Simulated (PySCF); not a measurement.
# BCl (SMILES [B]Cl) at B2PLYP/STO-6G

Aim: the vertical ionisation energy of BCl at B2PLYP/STO-6G, from 2 runs. 

The results are computed with PySCF 2.14.0.

12 further runs of the same task are left out: 2 that didn't finish, 10 set aside as unsound or not needed.

## (1) The structure to begin with

The species is BCl (2 atoms), meant as a singlet with charge 0. As SMILES, `[B]Cl`. The shape is that of a GFN2-xTB optimisation.

Bond lengths: B1–Cl2 1.579 Å.

## (2) A single-point energy at B2PLYP/STO-6G

File run.py:

```python
# BCl
from pyscf import gto, dft, mp

mol = gto.M(
    atom='''
B      0.000000     0.000000     0.000000
Cl     0.000000     0.000000     1.578530
''',
    spin=0,
    verbose=3,
    basis='sto-6g',
    max_memory=1860,
)

calc0 = dft.RKS(mol, xc='0.53*HF + 0.47*B88, 0.73*LYP')
calc0.grids.level = 5
calc0.conv_tol = 1e-10
calc0.kernel()
if not calc0.converged:
    calc0 = calc0.newton().run(calc0.mo_coeff, calc0.mo_occ)

pt = mp.MP2(calc0, frozen=6).run()
e_tot = calc0.e_tot + 0.27 * pt.e_corr
print('PT2 part  %.8f' % (0.27 * pt.e_corr))
print(f'total energy: {e_tot:.8f} hartree')
```

On the command line:

```sh
$ OMP_NUM_THREADS=1 python run.py
```

What it wrote:

```text
converged SCF energy = -483.042282490568
E(RMP2) = -483.101202438937  E_corr = -0.0589199483693073
E(SCS-RMP2) = -483.104638423046  E_corr = -0.062355932478329
PT2 part  -0.01590839
total energy: -483.05819088 hartree
```

Wall time 1.4 s (1 thread of Arm Neoverse V1, shared host); peak memory 0.16 GiB.

## (3) The doublet cation at the same level

File start.xyz:

```xyz
2
BCl
B      0.000000     0.000000     0.000000
Cl     0.000000     0.000000     1.578530
```

File calc.py:

```python
from pyscf import gto, dft, mp

mol = gto.M(
    atom='start.xyz',
    verbose=3,
    basis='sto-6g',
    charge=1,
    max_memory=1860,
    spin=1,
)

mf = dft.UKS(mol, xc='0.53*HF + 0.47*B88, 0.73*LYP')
mf.conv_tol = 1e-10
mf.grids.level = 5
mf.kernel()
if not mf.converged:
    mf = mf.newton().run(mf.mo_coeff, mf.mo_occ)

pt = mp.MP2(mf, frozen=6).run()
e_final = mf.e_tot + 0.27 * pt.e_corr
print('PT2 part  %.8f' % (0.27 * pt.e_corr))
print('Final energy', e_final)
```

On the command line:

```sh
$ OMP_NUM_THREADS=1 python calc.py
```

What it wrote:

```text
WARN: HOMO -0.185042995993904 >= LUMO -0.185042995993905

converged SCF energy = -482.764653884651  <S^2> = 0.75979706  2S+1 = 2.0097732
E(UMP2) = -482.829144492939  E_corr = -0.0644906082876693
E(SCS-UMP2) = -482.827316122602  E_corr = -0.0626622379504161
PT2 part  -0.01741246
Final energy -482.78206634888915
```

Wall time 2.2 s (1 thread of Arm Neoverse V1, shared host); peak memory 0.17 GiB.

## (4) Outcome

Level: B2PLYP/STO-6G, 6 core orbitals frozen.

```
                                                                quantity          value
                                               singlet BCl: total energy  -483.05819 Eh
                                   singlet BCl: dipole moment (SCF part)         0.75 D
                          singlet BCl: HOMO energy (SCF part's orbitals)       -5.49 eV
                          singlet BCl: LUMO energy (SCF part's orbitals)        3.79 eV
                        singlet BCl: HOMO–LUMO gap (SCF part's orbitals)        9.28 eV
                                            doublet cation: total energy  -482.78207 Eh
doublet cation: HOMO energy (SCF part's orbitals) (highest over α and β)      -19.11 eV
 doublet cation: LUMO energy (SCF part's orbitals) (lowest over α and β)       -9.38 eV
                                                    doublet cation: ⟨S²⟩          0.760
                      vertical ionisation energy (to the doublet cation)       7.514 eV
```

**Reading.** The vertical ionisation energy comes to 7.51 eV (173 kcal/mol). −ε(HOMO) before ionisation, 5.49 eV, is 2.02 eV below this ionisation energy. In a minimal basis such a difference can be off by several eV, whatever the method.
